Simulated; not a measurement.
Rock-salt NbC, treated with r²SCAN-D4 (PAW).

Input file:

Input:
```yaml
crystal:
  lattice:
    - [0.0, 2.2805251695, 2.2805251695]
    - [2.2805251695, 0.0, 2.2805251695]
    - [2.2805251695, 2.2805251695, 0.0]
  atoms:
    - { symbol: Nb, position: [0.0, 0.0, 0.0] }
    - { symbol: C, position: [0.5, 0.5, 0.5] }
basis:
  ecutwfc: 560
  ecutrho_ratio: 4
  xc_grid: 3
kpoints:
  mp_grid: { grid: [22, 22, 22] }
hamiltonian:
  xc: r2scan
  dispersion: d4
  pseudopotentials: { kind: paw }
scf:
  occupations: { method: fermi_dirac, width: 0.05 }
  convergence: { dr2_threshold: 0.0000000002 }
output:
  forces: true
  stress: true
  eigenvalues: true
```

Output (set-up and result lines):

```
Crystal: 2 atoms, lattice volume = 23.721 Å³
Basis set: ecut = 560 eV, 725 PW (Γ), exchange–correlation on 75×75×75 points (27 copies of the dense FFT grid, shifted against one another)
Bands: 13, of which v1, the nominal top of the filled ones, is band 9 counted from 1 (8 counted from 0)
Symmetry: 48 space group operations
Space group: Fm-3m (ITA 225), of the structure as read, at distance tolerance 2.9e-5 Å
k-points: 328 of 10648
Functional: x = r2scan, c = r2scan; τ floored in thin density (d = 2e-4 eV/Å³)
SCF iter   1: F=—  HF=-4816.745807 eV  |F-HF|=—  |Δ(HF+E_count)|=         —  Δρ=1.55e-2  dr2=7.62e-2  dr2_τ=1.36e-1
SCF iter   2: F=—  HF=-4816.746400 eV  |F-HF|=—  |Δ(HF+E_count)|=   5.93e-4  Δρ=6.02e-3  dr2=5.29e-3  dr2_τ=2.30e-3
  ...
SCF iter   7: F=—  HF=-4816.747675 eV  |F-HF|=—  |Δ(HF+E_count)|=   1.38e-8  Δρ=4.81e-6  dr2=2.22e-9  dr2_τ=1.67e-10
SCF iter   8: F=-4816.747675 eV  HF=-4816.747675 eV  |F-HF|=2.82e-11  |Δ(HF+E_count)|=   1.14e-9  Δρ=6.39e-7  dr2=4.53e-11  dr2_τ=1.89e-12
SCF 1 converged in 8 iterations: F = -4816.747675 eV  dr2 = 4.53e-11
SCF converged after 8 iterations
Free energy (F): -4816.747675 eV
Internal energy: -4816.741135 eV  (E = F + TS)
E sigma→0 (E₀):  -4816.744405 eV
Fermi energy:    17.689371 eV
--- Forces (eV/Å), atoms counted from 1 ---
  atom   1  Nb    -0.00000000     0.00000000     0.00000000
  atom   2  C      0.00000000    -0.00000000    -0.00000000
--- Stress (GPa, compression-positive) ---
      -16.235203       0.000000       0.000000
        0.000000     -16.235203       0.000000
        0.000000       0.000000     -16.235203
  P = ⅓ Tr σ = -16.2352 GPa (-162.352 kbar)
```

The cell is one volume of an energy–volume scan, off the minimum.

The PAW data were made under PBE.

Cost on a shared machine: very roughly 16 core-seconds.
